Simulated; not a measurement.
Input file for the program: U-r2SCAN/def2-TZVPPD on NaF, a point of a bond scan (R = 7.708 Å). Files ending in .json are basis or fitting sets from the Basis Set Exchange.

Input:
```yaml
crystal:
  periodic: [false, false, false]
  atoms:
    - {symbol: Na, position_ang: [-0.00000000, -0.00000000, -0.86715616]}
    - {symbol: F, position_ang: [0.00000000, 0.00000000, 6.84089860]}
basis:
  gaussian:
    orbitals: def2-TZVPPD.json
hamiltonian:
  xc: {name: r2SCAN}
magnetization: {spin_polarized: true, initial_magnetization: 0}
```

Question: Predict the final total energy.

Answer: -262.0176 hartree. Its determinant has ⟨S²⟩ = 0.51, a mixture of spin states.

Question: How many basis functions does it have, and what does it roughly cost on one machine?

Answer: 75 functions; very roughly 19 core-seconds.
